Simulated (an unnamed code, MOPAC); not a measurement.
Species: C₂H₃, charge 0, multiplicity 2. SMILES: [CH]=C
Geometry: optimised at B3LYP-D3(BJ)/def2-TZVP (unnamed code).

Wanted: vertical ionisation energy to the singlet, in eV. Set-up: non-relativistic; open shells spin-unrestricted; each state is the SCF solution reached for its charge and spin; spin-orbit terms left out; dispersion terms only where a functional's name holds one; 6-311+G** with 5d. Ab initio and DFT rows: single points at B3LYP-D3(BJ) geometries (unnamed code). Semi-empirical rows: differences of heats of formation at the shared geometry for vertical values.

```
species            coefficient  E at B3LYP/6-311+G** (unnamed code), Eh  E at B3LYP/def2-TZVPD (unnamed code), Eh  heat of formation at AM1 (MOPAC), kcal/mol
-----------------  -----------  ---------------------------------  ----------------------------------  ------------------------------------------
charge 1, singlet           +1                          -77.57535                           -77.58420                                      282.15
charge 0, doublet           -1                          -77.92894                           -77.93750                                       63.31
```

 1 Eh = 27.2114 eV and 1 eV = 23.0605 kcal/mol.

Q: Compute it at each level from the table.

A: 
- B3LYP/6-311+G**: the sum of coefficient times E is 0.35359 Eh, or 9.622 eV. Result: 9.62 eV.
- B3LYP/def2-TZVPD: the sum of coefficient times E is 0.35330 Eh, or 9.614 eV. Result: 9.61 eV.
- AM1: the sum of coefficient times heat of formation is 218.84 kcal/mol, or 9.49 eV.
